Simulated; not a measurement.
Input file:

```yaml
crystal:
  periodic: [false, false, false]
  atoms:
    - {symbol: Cl, position_ang: [-0.000014, -0.113063, 2.550215]}
    - {symbol: Al, position_ang: [-0.000035, 0.083591, 0.493350]}
    - {symbol: N, position_ang: [-0.000020, -0.291960, -1.121218]}
    - {symbol: H, position_ang: [0.000069, 0.321432, -1.922346]}
basis:
  gaussian: {orbitals: STO-3G}
magnetization: {spin_polarized: true, initial_magnetization: 0}
correlation: {method: mp2, electrons: all}
accuracy: high
output: {forces: true}
```

```sh
$ dft run in.yaml --threads 1 --pin off --events-out ev --progress --plain --max-ram 2393MiB
```

Question: Roughly how long does this take on 1 thread of Arm Neoverse V2, shared host, and how much host memory?

Answer: 0.69 s wall and 0.08 GiB.

```
417 factors; integrals over basis functions are off by at most 2.1e-8 eV
mean field evaluation 1: about -20346.4391 eV, gradient 2.4e1 eV
mean field evaluation 2: about -20346.4618 eV, gradient 2.4e1 eV
mean field evaluation 4: about -20351.0452 eV, gradient 1.3e0 eV
mean field evaluation 8: about -20351.0595 eV, gradient 2.3e-2 eV
mean field evaluation 16: about -20351.1890 eV, gradient 1.0e0 eV
mean field evaluation 32: about -20351.3050 eV, gradient 8.6e-1 eV
mean field evaluation 64: about -20351.3901 eV, gradient 3.6e-1 eV
mean field evaluation 96: about -20351.0282 eV, gradient 9.7e-2 eV
mean field -20351.39386838 eV, -747.8999299928 hartree, gradient 1.8e-8 eV, S^2 0.564285; 11 other end points of the search recorded, 0 dependent functions left out
reference -20351.39386838 eV, -747.8999299928 hartree; 19, 19 occupied and 5, 5 virtual orbitals, 417 factors
second order -2.04080712 eV of doubles, -0.00000000 eV of singles
the calculation of the forces begins
Total energy: -20353.43467550 eV, -747.9749282711 hartree
Atom 0 at    -0.000014    -0.113063     2.550215 Å, force    -0.000061    -0.258721     0.081798 eV/Å
Atom 1 at    -0.000035     0.083591     0.493350 Å, force     0.000187     0.553397    -2.554473 eV/Å
Atom 2 at    -0.000020    -0.291960    -1.121218 Å, force    -0.000314    -2.366248     3.730066 eV/Å
Atom 3 at     0.000069     0.321432    -1.922346 Å, force     0.000188     2.071573    -1.257391 eV/Å
Dipole moment:    -0.000007     0.327476    -0.177215 e Å
```

Forces (eV/Å):
```
Cl   0.000 -0.259  0.082
Al   0.000  0.553 -2.554
N    0.000 -2.366  3.730
H    0.000  2.072 -1.257
```
